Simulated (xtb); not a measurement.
C₂H₆O, charge -1, doublet, at the geometry of the source list (a state made from the parent by changing its charge; the spin is typed, not shown lowest); xtb 6.7.1 with GFN0-xTB.

Input for xtb:
```
$ xtb mol.xyz --gfn 0 --chrg -1 --uhf 1 --acc 30 --json

# file mol.xyz
9

C     -0.86930000     0.22680000     0.20460000
C      0.39090000    -0.35480000    -0.42720000
O      1.55550000     0.35850000    -0.07850000
H     -1.74190000    -0.32460000    -0.13350000
H     -0.98010000     1.27070000    -0.07670000
H     -0.81650000     0.16210000     1.29060000
H      0.49360000    -1.41380000    -0.14560000
H      0.33390000    -0.29170000    -1.51610000
H      1.63380000     0.36670000     0.88230000
```

Write the output that xtb gives for this input, abridged.


```
   ID    Z sym.   atoms
    1    6 C      1, 2
    2    8 O      3
    3    1 H      4-9

           -------------------------------------------------
          |                Calculation Setup                |
           -------------------------------------------------

           -------------------------------------------------
          |                 G F N 0 - x T B                 |
           -------------------------------------------------

          ...................................................
          :                      SETUP                      :
          :.................................................:
          :  # basis functions                  24          :
          :  # atomic orbitals                  24          :
          :  # shells                           18          :
          :  # electrons                        21          :
          :  electronic temp.          300.0000000     K    :
          :  accuracy                   30.0000000          :
          :  -> integral cutoff          0.2000000E+02      :
          :  -> integral neglect         0.3000000E-06      :
          ...................................................

         :::::::::::::::::::::::::::::::::::::::::::::::::::::
         ::                     SUMMARY                     ::
         :::::::::::::::::::::::::::::::::::::::::::::::::::::
         :: total energy             -12.077353761261 Eh    ::
         :: gradient norm              0.093845417095 Eh/a0 ::
         :: HOMO-LUMO gap              0.479752257370 eV    ::
         ::.................................................::
         :: H0 energy                -11.059331093403 Eh    ::
         :: repulsion energy           0.131047954742 Eh    ::
         :: electrostat energy        -1.134607874133 Eh    ::
         :: -> Gsolv                   0.000000000000 Eh    ::
         ::    -> Gsasa                0.000000000000 Eh    ::
         ::    -> Gshift               0.000000000000 Eh    ::
         :: dispersion energy         -0.001849273268 Eh    ::
         :: short-range corr.         -0.012613475199 Eh    ::
         :: add. restraining           0.000000000000 Eh    ::
         :: total charge              -1.000000000000 e     ::
         :::::::::::::::::::::::::::::::::::::::::::::::::::::

           -------------------------------------------------
          |                Property Printout                |
[...]
        24                          0.3740328              10.1779
      -------------------------------------------------------------
                  HL-Gap            0.0176306 Eh            0.4798 eV
             Fermi-level            0.0000000 Eh            0.0000 eV

     #   Z          covCN         q      C6AA      α(0)
     1   6 C        3.750    -0.390    32.447     8.221
     2   6 C        3.673     0.228    19.287     6.365
     3   8 O        1.655    -0.788    29.908     7.398
     4   1 H        0.925    -0.041     3.867     3.075
     5   1 H        0.925     0.002     3.019     2.717
     6   1 H        0.925    -0.015     3.334     2.856
     7   1 H        0.923    -0.111     5.966     3.820
     8   1 H        0.924    -0.083     5.001     3.497
     9   1 H        0.805     0.197     1.132     1.671

 Mol. C6AA /au·bohr⁶  :        716.102325
 Mol. C8AA /au·bohr⁸  :      13861.570028
 Mol. α(0) /au        :         39.619800

Wiberg/Mayer (AO) data.
largest (>0.10) Wiberg bond orders for each atom

 ---------------------------------------------------------------------------
     #   Z sym  total        # sym  WBO       # sym  WBO       # sym  WBO
 ---------------------------------------------------------------------------
     1   6 C    3.981 --     2 C    1.018     5 H    0.982     4 H    0.979
                             6 H    0.978
     2   6 C    3.972 --     1 C    1.018     8 H    0.979     7 H    0.973
                             3 O    0.898     9 H    0.103
     3   8 O    1.990 --     9 H    0.993     2 C    0.898
     4   1 H    1.008 --     1 C    0.979
     5   1 H    0.988 --     1 C    0.982
     6   1 H    1.077 --     1 C    0.978
     7   1 H    0.995 --     2 C    0.973
     8   1 H    1.101 --     2 C    0.979
     9   1 H    1.275 --     3 O    0.993     2 C    0.103
 ---------------------------------------------------------------------------

Topologies differ in total number of bonds
Writing topology from bond orders to xtbtopo.mol

 dipole moment from electron density (au)
     X       Y       Z
  -2.7420  -0.6888  -0.5377  total (Debye):    7.315

           -------------------------------------------------
          | TOTAL ENERGY              -12.077353761261 Eh   |
          | GRADIENT NORM               0.093845417095 Eh/α |
          | HOMO-LUMO GAP               0.479752257370 eV   |
           -------------------------------------------------

normal termination of xtb
```
